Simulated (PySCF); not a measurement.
# singlet [CF3]+: levels of theory compared

We compute a comparison of 6 runs (HF/STO-3G, BHLYP/def2-SVPD, BLYP/def2-SVPD, M06-2X/def2-SVPD, TPSS/def2-SVPD, wB97X/def2-SVPD) of singlet [CF3]+. The job is set up through a Python script.

The results are computed with PySCF 2.14.0.

4 further runs of the same task are left out: 4 set aside as unsound or not needed. Runs told in other sessions of the task aren't counted.

### 1 Starting point

The species is [CF3]+ (4 atoms), meant as a singlet with charge +1. SMILES of the parent species: `F[C](F)F`. Geometry: relaxed at PBE0-D4/def2-TZVP. That shape belongs to the parent species and isn't relaxed for this state.

Bond lengths: F1–C2 1.313 Å, C2–F3 1.313 Å, C2–F4 1.313 Å. Angles: F1–C2–F3 111.4°, F1–C2–F4 111.4°, F3–C2–F4 111.4°.

### 2 The energy at HF/STO-3G (run 1)

input.py

```python
from pyscf import gto, scf

mol = gto.Mole()
mol.atom = 'F -1.227500 0.024900 0.265400; C -0.039500 -0.059500 -0.286700; F 0.658900 -1.044900 0.227300; F 0.608100 1.079500 -0.205900'
mol.charge = 1
mol.max_memory = 1860
mol.basis = 'sto-3g'
mol.verbose = 3
mol.build()

mf = scf.RHF(mol)
mf.conv_tol = 1e-10
mf.kernel()
if not mf.converged:
    mf = mf.newton().run(mf.mo_coeff, mf.mo_occ)

etot = mf.e_tot
print('E(%s) = %.9f' % ('HF', etot))
```

Command:

```bash
$ OMP_NUM_THREADS=1 python input.py
```

Standard output:

```text
converged SCF energy = -331.176284278306
E(HF) = -331.176284278
```

Run time: 0.42 s. Hardware: 1 thread of Intel Xeon 6975P-C (Granite Rapids), shared host; peak memory 0.1 GiB.

### 3 A single-point energy at BHLYP/def2-SVPD (run 2)

run.py

```python
from pyscf import gto, dft

molecule = gto.M(
    atom=[
    ('F', (-1.227500, 0.024900, 0.265400)),
    ('C', (-0.039500, -0.059500, -0.286700)),
    ('F', (0.658900, -1.044900, 0.227300)),
    ('F', (0.608100, 1.079500, -0.205900)),
],
    charge=1,
    basis='def2-svpd',
    max_memory=1860,
    verbose=3,
)

myscf = dft.RKS(molecule)
myscf.xc = 'bhandhlyp'
myscf.conv_tol = 1e-10
myscf.grids.level = 5
myscf.kernel()
if not myscf.converged:
    myscf = myscf.newton().run(myscf.mo_coeff, myscf.mo_occ)

e_tot = myscf.e_tot
print('E(%s) = %.9f' % ('BHLYP', e_tot))
```

Command:

```bash
$ OMP_NUM_THREADS=1 python run.py
```

Standard output:

```text
converged SCF energy = -336.765647695574
E(BHLYP) = -336.765647696
```

Run time: 7.2 s. Hardware: 1 thread of Intel Xeon 6975P-C (Granite Rapids), shared host; peak memory 0.43 GiB.

Runs 3 to 5 aren't shown in full; the table further down has their settings and results.

### 4 The energy at wB97X/def2-SVPD (run 6)

mol.xyz

```xyz
4

F     -1.227500     0.024900     0.265400
C     -0.039500    -0.059500    -0.286700
F      0.658900    -1.044900     0.227300
F      0.608100     1.079500    -0.205900
```

job.py

```python
from pyscf import gto, dft

mol = gto.Mole()
mol.atom = 'mol.xyz'
mol.max_memory = 1860
mol.verbose = 3
mol.basis = 'def2-svpd'
mol.charge = 1
mol.build()

mf = dft.RKS(mol)
mf.xc = 'wb97x'
mf.conv_tol = 1e-10
mf.grids.level = 5
mf.kernel()
if not mf.converged:
    mf = mf.newton().run(mf.mo_coeff, mf.mo_occ)

energy = mf.e_tot
print('E(%s) = %.9f' % ('WB97X', energy))
```

Command:

```bash
$ OMP_NUM_THREADS=1 python job.py
```

Standard output:

```text
converged SCF energy = -336.841173148773
E(WB97X) = -336.841173149
```

It took 10 s on 1 thread of Intel Xeon 6975P-C (Granite Rapids), shared host; peak memory 0.43 GiB.

### 5 Overview of the runs

```
run             level  integration grid  energy (Eh)  HOMO energy (eV)  LUMO energy (eV)  HOMO–LUMO gap (eV)  wall time
  1         HF/STO-3G                 –  -331.176284            -24.46             -7.37               17.09     0.42 s
  2   BHLYP/def2-SVPD                 5  -336.765648            -23.85            -13.19               10.66      7.2 s
  3    BLYP/def2-SVPD                 5  -336.909335            -19.12            -15.13                3.99      6.9 s
  4  M06-2X/def2-SVPD                 5  -336.794534            -23.79            -13.15               10.64       12 s
  5    TPSS/def2-SVPD                 5  -336.957518            -19.33            -15.09                4.24       11 s
  6   wB97X/def2-SVPD                 5  -336.841173            -24.03            -11.70               12.34       10 s
```

### 6 What came out

```
            quantity          value
 run 6: total energy  -336.84117 Eh
  run 6: HOMO energy      -24.03 eV
  run 6: LUMO energy      -11.70 eV
run 6: HOMO–LUMO gap       12.34 eV
```

In words: The HOMO–LUMO gap runs from 3.99 eV (BLYP/def2-SVPD) to 17.09 eV (HF/STO-3G). The two ends differ in method and basis. Totals of different functionals can't be ranked against each other. In run 1 the basis is minimal, so the values are rough. All runs together took 48 s, the longest 12 s.
